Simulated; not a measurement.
`CCOC=O` and `CCOCN` differ in one atom or group.

PBE0-D4/def2-TZVP geometries, multiplicity 1. Each molecule was computed in one conformer, which needn't be the lowest.

```tsv
property	`CCOC=O`
LUMO energy (PBE/def2-TZVPP) / eV	-1.04
HOMO–LUMO gap (B3LYP/def2-TZVPP) / eV	7.81
HOMO energy (PBE0/def2-TZVPP) / eV	-8.25
size of the dipole moment (B3LYP/def2-TZVPP) / D	1.98
HOMO–LUMO gap (PBE/def2-TZVPP) / eV	5.53
HOMO energy (B3LYP/def2-TZVPP) / eV	-8.01
```

Give the same properties after the change, and the shifts. (An estimate is asked.)

The calculation gave: 
| property | `CCOCN` | shift |
| --- | --- | --- |
| LUMO energy (PBE/def2-TZVPP) / eV | 0.43 | 1.47 |
| HOMO–LUMO gap (B3LYP/def2-TZVPP) / eV | 8.05 | 0.24 |
| HOMO energy (PBE0/def2-TZVPP) / eV | -7.37 | 0.88 |
| size of the dipole moment (B3LYP/def2-TZVPP) / D | 0.83 | -1.15 |
| HOMO–LUMO gap (PBE/def2-TZVPP) / eV | 6.21 | 0.68 |
| HOMO energy (B3LYP/def2-TZVPP) / eV | -7.16 | 0.85 |

With PBE0 the HOMO rises by 0.88 eV and the LUMO rises by 1.13 eV, so the gap widens by about 0.25 eV. PBE moves the HOMO by 0.79 eV and ωB97M-V by 0.90 eV. Dipoles are sizes alone; their direction can turn.

B3LYP here is the variant with VWN-RPA as its local correlation; programs differ in this.

Positive LUMOs are unbound, so they and the gaps depend on the basis.

Wall-clock times of runs on species here (11 to 14 atoms): PBE0-D4/def2-TZVPP single point (2 runs), 1.6 to 3.2 s each; wB97M-V/def2-TZVPP single point (2 runs), 7 to 12 s each; PBE0-D4/def2-TZVP relaxation (2 runs), 19 to 21 s each. They ran on 4 threads of Arm Neoverse V1 or Arm Neoverse V2. The hosts were shared with other jobs. The program was a development build.
